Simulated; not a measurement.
`N=C(F)CCl` → 2 C• + Cl• + F• + 3 H• + N•  (atomization)

Program: an electronic-structure code. Geometries: PBE0-D4/def2-TZVP. ΔE: electronic, gas phase. CBS: MP2 limit from def2 TZ/QZ plus the TZ coupled-cluster correction, frozen cores. This one scheme is used for every species, atoms too. Functionals use def2-TZVPP. Open shells (•) are unrestricted, without spin–orbit coupling. Spin–orbit coupling would lower the free atoms: a little for C, Cl, F. One conformer a species, not always the lowest.

```json
{"level": "r2SCAN-D4", "ΔE (kcal/mol)": "738.2", "difference from CCSD(T)/CBS": "4.7"}
{"level": "BHLYP-D4", "ΔE (kcal/mol)": "700.7", "difference from CCSD(T)/CBS": "-32.8"}
{"level": "ωB97M-V", "ΔE (kcal/mol)": "740.0", "difference from CCSD(T)/CBS": "6.5"}
{"level": "revPBE", "ΔE (kcal/mol)": "731.6", "difference from CCSD(T)/CBS": "-1.9"}
{"level": "r2SCAN", "ΔE (kcal/mol)": "737.3", "difference from CCSD(T)/CBS": "3.8"}
{"level": "r2SCAN0", "ΔE (kcal/mol)": "718.0", "difference from CCSD(T)/CBS": "-15.5"}
{"level": "LC-ωPBE", "ΔE (kcal/mol)": "737.2", "difference from CCSD(T)/CBS": "3.7"}
{"level": "CCSD/def2-SVP", "ΔE (kcal/mol)": "679.0", "difference from CCSD(T)/CBS": "-54.5"}
{"level": "MP2/def2-TZVPP", "ΔE (kcal/mol)": "733.5", "difference from CCSD(T)/CBS": "0.0"}
{"level": "CCSD/CBS(def2)", "ΔE (kcal/mol)": "717.3", "difference from CCSD(T)/CBS": "-16.2"}
{"level": "CCSD(T)/CBS", "ΔE (kcal/mol)": "733.5", "difference from CCSD(T)/CBS": "0"}
```

Question: What do rigid-rotor, harmonic-oscillator terms from PBE0-D4/def2-TZVP frequencies (298.15 K, 1 bar) make of the CCSD(T)/CBS value? (An estimate is asked.)

Answer: Computed: ΔZPE = -33.4 kcal/mol, ΔH = +708.2 kcal/mol, ΔS = 833 J/(mol·K), ΔG = +648.9 kcal/mol. Open shells count their whole term as degenerate.

Largest T1 diagnostic among the species: 0.012.

The D4 term adds +5.9 kcal/mol with B3LYP and +3.0 kcal/mol with PBE0; it sums over pairs of atoms, weighted by their polarisabilities, and B3LYP, whose exchange is more repulsive, gets the larger term. From PBE to PBE0 (25 % exact exchange), in def2-TZVPP and without D4, ΔE moves by −24.6 kcal/mol: exact exchange takes away binding that semilocal exchange gives to molecules.

B3LYP here is the variant with VWN-RPA as its local correlation; programs differ in this.

For atomizations the MP2-based limit and the directly extrapolated one differ by several kJ/mol either way, and by 10 to 25 for some Ge, Se and Sn compounds, so smaller differences from it don't rank the levels.

Wall times of runs on species here (8 atoms): LC-wPBE/def2-TZVPP single point, 3.1 s; PBE0-D4/def2-TZVPP single point, 3.8 s; r2SCAN-D4/def2-TZVPP single point, 6 s; B97M-V/def2-TZVPP single point, 13 s; PBE0-D4/def2-TZVP relaxation, 35 s; PBE0-D4/def2-TZVP vibrational analysis, 2.4 min. They ran on 2 threads of Arm Neoverse V1. The hosts were shared with other jobs. The program was a development build.
